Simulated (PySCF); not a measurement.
## Exact simulation of a proton spin system

Molecule: SMILES c1nnccn1, C3H3N3.

Molfile (atoms numbered from 1):
```
C3H3N3
     RDKit          3D

  9  9  0  0  0  0  0  0  0  0999 V2000
   -0.7481   -0.7134    0.2930 C   0  0  0  0  0  0  0  0  0  0  0  0
   -1.0010    0.6451    0.0800 C   0  0  0  0  0  0  0  0  0  0  0  0
   -0.0325    1.4759   -0.2830 N   0  0  0  0  0  0  0  0  0  0  0  0
    1.1837    0.9968   -0.4412 N   0  0  0  0  0  0  0  0  0  0  0  0
    1.3870   -0.2997   -0.2299 C   0  0  0  0  0  0  0  0  0  0  0  0
    0.4716   -1.1977    0.1356 N   0  0  0  0  0  0  0  0  0  0  0  0
   -1.5445   -1.4049    0.5926 H   0  0  0  0  0  0  0  0  0  0  0  0
   -1.9979    1.0790    0.2018 H   0  0  0  0  0  0  0  0  0  0  0  0
    2.4144   -0.6506   -0.3746 H   0  0  0  0  0  0  0  0  0  0  0  0
  1  2  2  0
  2  3  1  0
  3  4  2  0
  4  5  1  0
  5  6  2  0
  6  1  1  0
  1  7  1  0
  2  8  1  0
  5  9  1  0
M  END
```

- NMR shieldings at PBE0/pcSseg-1/GIAO
- geometry: PBE0-D3(BJ)/def2-SVP
- B3LYP/pcJ-1 coupling constants
- code: PySCF 2.14
- no relativistic terms, in vacuum, a single conformation

δ = σ(ref) − σ, references computed at the same level: TMS for 1H (31.27 ppm).

Shifts (ppm): H7 8.44, H8 9.44, H9 9.91.
Couplings (Hz): H7–H8: 2.9; H7–H9: -0.3; H8–H9: 2.5.

The 3-spin Hamiltonian (Zeeman plus full scalar coupling among like nuclei) was diagonalised exactly; lines are Lorentzian, 0.7 Hz wide, and the maxima above 3 % are listed with the tallest set to 100.

(1) Give the 1H peak list of this spin system at 60 MHz.

(2) And at 800 MHz?

(3) Among coupled protons with different shifts, which pair is furthest from first order, and how does the field change that?

Results:

(1) 
Hz from δ = 0 (height): 595.9 (84), 593.4 (100), 569.1 (58), 566.2 (84), 563.7 (53), 507.8 (96), 504.9 (89)

(2) 
Hz from δ = 0 (height): 7929.2 (99), 7926.8 (100), 7554.7 (60), 7552.0 (89), 7549.3 (59), 6753.5 (99), 6750.6 (98)

(3) H8 and H9: Δν/J is about 11.3 at 60 MHz (close to first order) and 150.4 at 800 MHz (close to first order). J in Hz doesn't depend on the field, while Δν in Hz grows in proportion to it.

Unscaled 3J(H,H) at this level run about 10 % above measured values.

Wall times with 9 atoms in the input: PBE0/pcSseg-1 NMR shielding, 15 s; B3LYP/pcJ-1 indirect spin-spin coupling, 51 s. They ran on one thread of Arm Neoverse N1. This isn't a like-for-like benchmark. The hosts were shared with other jobs, which can slow a run.
